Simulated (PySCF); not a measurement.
**Telling isomers of C₄H₈O apart by NMR**

All values are calculated (PySCF): J couplings at B3LYP/pcJ-1 (spin–dipole term left out of most H,H and C,H couplings), coordinates at the PBE0-D3(BJ)/def2-SVP level, NMR shieldings at PBE0/pcSseg-1/GIAO. Single conformer, gas phase, rapidly exchanging positions averaged, relativity neglected.

Referencing at the same level of theory: ¹H and ¹³C against TMS. Multiplet labels drop J under 1 Hz and among equivalent protons, and merge close values. Unscaled 3J(H,H) run several per cent high. Shifts are as computed. Against solution values, carbons near 30 ppm lie about +2 ppm off and those near 130 ppm about +5 ppm. Of 1211 compounds with measured shifts, 218 miss one by over three times the rms of a fit or turn the order of signals round; such compounds aren't used in these exercises.

(1) Tabulate the signals of `C=C(C)OC`, `C=COCC` and their relative energies.

(2) What is the quickest way to tell C=C(C)OC from C=COCC?

Results:

(1) 
```tsv
SMILES	carbon types	δC	δH	E rel. (kcal/mol)
C=C(C)OC	1×C 1×CH2 2×CH3	167.8, 83.1, 54.3, 23.2	3.92 (quint, 1H), 3.74 (d, 1H), 3.44 (s, 3H), 1.80 (d, 3H)	0.0
C=COCC	1×CH 2×CH2 1×CH3	159.2, 86.9, 62.1, 16.2	6.62 (m, 1H), 4.02 (m, 1H), 4.01 (m, 1H), 3.39 (q, 2H), 1.34 (t, 3H)	1.7
```

Energies are electronic energies at PBE0/pcSseg-1 on these geometries, without zero-point or thermal terms, each for the one conformer computed, which needn't be the lowest.

(2) Both give the same number of carbon signals, but DEPT or the intensities differ. The first has an alkene carbon bearing oxygen (C) at 167.8 ppm, the second an alkene carbon bearing oxygen (CH) at 159.2 ppm. In the proton spectra the most deshielded non-exchanging signals are 3.92 (quint, J = 1.3 Hz, 1H) and 6.62 (m, 1H).

Wall time of the runs with 13 atoms in the input: PBE0/pcSseg-1 NMR shielding (2 runs), 8.6 to 8.9 s each; B3LYP/pcJ-1 indirect spin-spin coupling (2 runs), 20 s each. They ran on one thread (processor not recorded). Each time covers all that its run computed.
